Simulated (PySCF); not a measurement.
# NOF (nitrosyl fluoride) at r2SCAN/STO-3G

What is the vertical ionisation energy of NOF (nitrosyl fluoride) at r2SCAN/STO-3G? Input form: a Python script.

The calculation is run with PySCF 2.14.0.

23 further runs of the same task are left out: 8 that didn't finish, 15 set aside as unsound or not needed.

## 1. The system as given

NOF: 3 atoms, total charge 0, spin state singlet. SMILES: `O=NF`. The coordinates come from a GFN2-xTB relaxation.

Bond lengths: O1–N2 1.139 Å, N2–F3 1.492 Å. Angles: O1–N2–F3 111.3°.

## 2. The energy at r2SCAN/STO-3G

start.xyz

```xyz
3

O      0.881240     0.243070     0.511850
N      0.147270    -0.481640     0.029090
F     -1.028520     0.238580    -0.540950
```

run.py

```python
from pyscf import gto, dft

molecule = gto.M(
    atom='start.xyz',
    verbose=3,
    charge=0,
    basis='sto-3g',
    max_memory=1860,
    spin=0,
)

calc0 = dft.RKS(molecule)
calc0.xc = 'r2scan'
calc0.conv_tol = 1e-10
calc0.grids.level = 5
calc0.kernel()
if not calc0.converged:
    calc0 = calc0.newton().run(calc0.mo_coeff, calc0.mo_occ)

e_tot = calc0.e_tot
print(f'total energy: {e_tot:.8f} hartree')
```

On the command line:

```
$ OMP_NUM_THREADS=1 python run.py
```

Log:

```text
converged SCF energy = -226.444394226598
total energy: -226.44439423 hartree
```

It took 1.4 s on 1 thread of AMD EPYC 9R45 (Zen 5), shared host; peak memory 0.18 GiB.

## 3. The doublet cation

geometry.xyz

```xyz
3

O      0.881240     0.243070     0.511850
N      0.147270    -0.481640     0.029090
F     -1.028520     0.238580    -0.540950
```

run.py

```python
from pyscf import gto, dft

mol = gto.M(
    atom='geometry.xyz',
    verbose=3,
    max_memory=1860,
    basis='sto-3g',
    charge=1,
    spin=1,
)

calc0 = dft.UKS(mol, xc='r2scan')
calc0.conv_tol = 1e-10
calc0.grids.level = 5
calc0.kernel()
if not calc0.converged:
    calc0 = calc0.newton().run(calc0.mo_coeff, calc0.mo_occ)

e_tot = calc0.e_tot
print('E(%s) = %.9f' % ('R2SCAN', e_tot))
```

On the command line:

```
$ OMP_NUM_THREADS=1 python run.py
```

Log:

```text
converged SCF energy = -226.080573901254  <S^2> = 0.76043423  2S+1 = 2.0104072
E(R2SCAN) = -226.080573901
```

Wall time 2.7 s (1 thread of AMD EPYC 9R45 (Zen 5), shared host); peak memory 0.19 GiB.

## 4. Outcome

At r2SCAN/STO-3G:

| quantity | value |
| --- | --- |
| singlet NOF: total energy | -226.44439 Eh |
| singlet NOF: dipole moment | 0.34 D |
| singlet NOF: HOMO energy | -3.93 eV |
| singlet NOF: LUMO energy | -0.69 eV |
| singlet NOF: HOMO–LUMO gap | 3.24 eV |
| doublet cation: total energy | -226.08057 Eh |
| doublet cation: HOMO energy (highest over α and β) | -17.51 eV |
| doublet cation: LUMO energy (lowest over α and β) | -15.70 eV |
| doublet cation: ⟨S²⟩ | 0.760 |
| vertical ionisation energy (to the doublet cation) | 9.900 eV |

What this shows: Removing an electron at fixed nuclei costs 9.90 eV (228 kcal/mol). −ε(HOMO) before ionisation, 3.93 eV, is 5.97 eV below this ionisation energy. In a minimal basis such a difference can be off by several eV, whatever the method. Mulliken charges (singlet NOF) run from -0.05 on O1 to +0.09 on N2.
